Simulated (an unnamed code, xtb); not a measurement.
Species: C4H6, charge 0, multiplicity 1. SMILES: C1[C@H]2C[C@@H]12
Structure (B3LYP-D3(BJ)/def2-TZVP (unnamed code) minimum search):
```xyz
10

C     -0.0068     1.1349     0.3090
C      0.0062    -1.1329     0.3165
C      0.7428     0.0032    -0.3166
C     -0.7422    -0.0053    -0.3179
H     -0.0083     1.2368     1.3937
H     -0.0117     2.0774    -0.2278
H      0.0058    -1.2276     1.4018
H      0.0121    -2.0789    -0.2142
H      1.4255     0.0044    -1.1486
H     -1.4234    -0.0119    -1.1511
```
Charge 0, spin multiplicity 1.

Harmonic wavenumbers from GFN2-xTB (xtb, at its own minimum), cm⁻¹: 463, 751, 822, 885, 928, 929, 929, 956, 1071, 1074, 1082, 1099, 1132, 1134, 1301, 1379, 1473, 1520, 3011, 3014, 3057, 3059, 3173, 3187.

Give the harmonic wavenumbers at B3LYP-D3(BJ)/def2-TZVP (unnamed code, finite differences of forces, unscaled).

429, 696, 746, 849, 870, 925, 955, 1013, 1084, 1105, 1113, 1135, 1169, 1183, 1299, 1314, 1495, 1533, 3057, 3061, 3161, 3164, 3236, 3248 cm⁻¹. Zero-point energy 54.1 kcal/mol.

From these and the geometry, give the ideal-gas thermochemistry at 298.15 K and 1 atm (rigid rotor, harmonic oscillator).

Point group C2v, rotational symmetry number 2. Rotational constants 17.55, 9.337, 8.425 GHz. S(trans) 37.89, S(rot) 21.59, S(vib) 2.49, S(elec, spin only) 0.00, S 62.0 cal/(mol K). H(298) - H(0) 2.94 kcal/mol; G - E(el) 38.6 kcal/mol.
